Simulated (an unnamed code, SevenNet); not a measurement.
# Graphite: volume per atom by level of theory

No measured value is used here.

| level (code) | value (Å³/atom) |
|---|---|
| SevenNet-l3i5 | 10.63 |
| LDA (unnamed code) | 8.61 |
| PBE (unnamed code) | 11.53 |
| PBEsol (unnamed code) | 9.53 |
| rVV10 (unnamed code) | (withheld) |
| r²SCAN (unnamed code) | (withheld) |
| HSE06 (unnamed code) | 10.44 |
| HSE06-D3(BJ) (unnamed code) | 8.73 |

What belongs in the gaps?


- rVV10 (unnamed code), value (Å³/atom): 8.91
- r²SCAN (unnamed code), value (Å³/atom): 9.21

SevenNet-l3i5: the potential learnt from PBE data without a dispersion term, and its layers likewise lie too far apart. LDA: LDA has no dispersion term either, though it tends to give short spacings of layers, chains or molecules. PBE, PBEsol, HSE06: the layers lie too far apart, where the minimum can be shallow. PBE, PBEsol, r²SCAN, HSE06: the cell comes from a level without a dispersion term, which matters for the spacing of layers, chains or molecules. HSE06, HSE06-D3(BJ): exact exchange on metals is sensitive to the k mesh and can open a false gap. HSE06, HSE06-D3(BJ): the run warned that the count of filled bands differs between k points. Cutoffs and k meshes differ between the levels. The unnamed code's density-functional and Hartree–Fock values are scalar-relativistic unless marked +SOC, with PAW data made under PBE.

Machine-learned potentials (SevenNet-l3i5) are trained on DFT data: a solid inside that data is no test of them.
